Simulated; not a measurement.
Members of the series nitrenes, diatomics and small unsaturated species; each row names its spin state. Gas-phase values, no solvent. One relaxed conformer stands for each flexible species; it need not be the lowest. Strings in code marks are SMILES.

Quantity: adiabatic spin-state energy, in kcal/mol. The DFT solution of `[Si]=[Si]` and `[BH]` is unstable or spin-contaminated; the geometry comes from it.

Level 1: r2SCAN/cc-pVTZ // B3LYP-D3(BJ)/def2-TZVP
Level 2: r2SCAN0/cc-pVTZ // B3LYP-D3(BJ)/def2-TZVP

```json
[
 {"species": "`[Si]=[Si]`: multiplicity 3 minus multiplicity 1", "level 1": "-23.3", "level 2": "-23.9"},
 {"species": "`O=[SiH2]`: multiplicity 3 minus multiplicity 1", "level 1": "52.5", "level 2": "49.2"},
 {"species": "`C=N`: multiplicity 3 minus multiplicity 1", "level 1": "57.3", "level 2": "55.4"},
 {"species": "`[BH]`: multiplicity 3 minus multiplicity 1", "level 1": "14.6", "level 2": "15.3"},
 {"species": "`[GaH]`: multiplicity 3 minus multiplicity 1", "level 1": "42.6", "level 2": "41.8"}
]
```
